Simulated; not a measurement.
Molecule: sum formula H5SiN2O2, net charge 0, doublet state. It need not be the lowest isomer of its formula. SMILES: N[Si](N)([O])O
Structure (B3LYP-D3(BJ)/def2-TZVP minimum search):
```
Si
O 1 1.6212
O 1 1.6411 2 119.30
H 3 0.9598 1 117.65 2 -57.78
N 1 1.6968 2 109.36 3 -127.43
H 5 1.0057 1 122.31 2 -25.16
H 5 1.0057 6 113.47 1 174.08
N 1 1.7281 2 99.27 5 -122.55
H 8 1.0088 1 120.27 2 61.79
H 8 1.0098 9 111.89 1 149.18
```
Charge 0, spin multiplicity 2.


Property: enthalpy of formation at 298 K (from the atomisation energy, B3LYP-D3(BJ)/def2-TZVP harmonic zero-point and thermal terms from the program, and the atoms' enthalpies of formation in the G2/97 table, which holds older values for B and Si; no spin-orbit terms, and no core term in the frozen-core levels), in eV. Cores are frozen in the correlated levels unless marked. UHF or UKS for open shells. No spin-orbit coupling. No relativistic terms. The coupled-cluster limit lacks core correlation, which all-electron functionals hold. CBS marks a two-point X^-3 extrapolation of the correlation energy; Hartree-Fock from the larger set.

| level | program | enthalpy of formation at 298 K (eV) |
|---|---|---|
| PBE/def2-TZVPD | unnamed code | -6.79 |

**Question.** Estimate the value at CCSD(T)/CBS(cc-pV(T+d)Z,cc-pV(Q+d)Z) as computed with an electronic-structure code.

**Answer.** -6.01 eV, so PBE/def2-TZVPD differs from it by -0.78 eV.
